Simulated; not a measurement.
Input file:

```yaml
crystal:
  periodic: [false, false, false]
  atoms:
    - {symbol: B, position_ang: [0.128556, -1.355620, -0.913468]}
    - {symbol: Ge, position_ang: [-0.036318, 0.065518, 0.761049]}
    - {symbol: P, position_ang: [0.040302, 0.319508, -1.465987]}
basis:
  gaussian: {orbitals: STO-3G}
correlation: {method: sc_nevpt2, electrons: outside_noble_gas, active_space: {window: {electrons: 4, orbitals: 4}}}
accuracy: high
magnetization: {spin_polarized: true, initial_magnetization: 2}
```

```sh
$ dft run in.yaml --threads 1 --pin off --events-out ev --progress --plain --max-ram 2393MiB
```

How does this run end?

Refused. The input was made wrong on purpose (active space on unrestricted orbitals), so the run isn't a sound calculation of what was asked.
```
Error: invalid value for `correlation.active_space`: it starts from restricted Hartree–Fock orbitals; set hamiltonian.xc: hf without magnetization.spin_polarized
```

Timing: the run behind this (3 atoms in its input) lasted 0.03 s of wall time on one thread of Arm Neoverse V2. The host was shared with other jobs. The program was a development build.
